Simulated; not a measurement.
One elementary step

Start structure (SiNH₆Cl, closed shell), relaxed at PBE0-D4/def2-TZVP:

```xyz
9
angstrom
Si -0.3780 -0.4163 -1.0151
N -0.0097 -0.3913 0.6974
H -1.3332 0.6875 -1.2662
H 0.8994 -0.2011 -1.7332
H -0.9834 -1.6966 -1.4732
H 0.6896 1.1635 1.0841
Cl 1.2227 2.3519 1.3737
H 0.6955 -1.0468 1.0095
H -0.8031 -0.4507 1.3231
```

The step: SiNH₅ ([NH2][SiH3]) + HCl → SiH₃Cl ([SiH3][Cl]) + NH₃; bonds formed: Si1–Cl7, N2–H6; bonds broken: Si1–N2, H6–Cl7. Basis: def2-TZVPP and def2-QZVPP; cores frozen in the correlated methods. Extrapolation: Hartree–Fock as exp(−7.88 √X), correlation as X^−2.97. Energies below are by CCSD(T) at an estimated basis limit (MP2 extrapolated from triple and quadruple zeta, plus CCSD(T) − MP2 in triple zeta).

(1) What are the electronic barrier and the energy of the step, from the start structure to the end structure? (To be estimated.)

The T1 diagnostic stays at or below 0.010.

## Answers

(1) By the calculation: Barrier 30.3 kJ/mol; step energy -38.4 kJ/mol (downhill); reverse barrier, their difference, 68.7 kJ/mol. Barrier and step energy count from the start structure, the reverse barrier from the end structure.

The saddle point: One imaginary mode of 131i cm⁻¹.
```json
{"pair": "Si1–Cl7", "start (Å)": "3.99", "saddle (Å)": "2.79", "end (Å)": "2.07"}
{"pair": "N2–H6", "start (Å)": "1.75", "saddle (Å)": "1.08", "end (Å)": "1.01"}
{"pair": "Si1–N2", "start (Å)": "1.75", "saddle (Å)": "1.86", "end (Å)": "3.00"}
{"pair": "H6–Cl7", "start (Å)": "1.33", "saddle (Å)": "1.85", "end (Å)": "3.30"}
```

Zero-point energy (harmonic, PBE0-D4): ZPE is 158.6 kJ/mol at the start and 167.5 kJ/mol at the saddle, so the barrier goes from 30.3 to 39.3 kJ/mol.

Hydrogen chloride, the by-product of chloride precursors, can attack films and sites by steps of this kind.

Labels in which every atom is bracketed show which atoms are joined, not bond orders.

For scale, one of the runs: CCSD(T)/def2-TZVPP, 199 basis functions, launched by `dft run in.yaml --threads 2 --pin off --events-out ev --progress --plain --max-ram 4352MiB`. The run took 61 s on 2 CPU threads of an Arm Neoverse V1 (shared host), with 2.2 GiB of host memory at its peak.
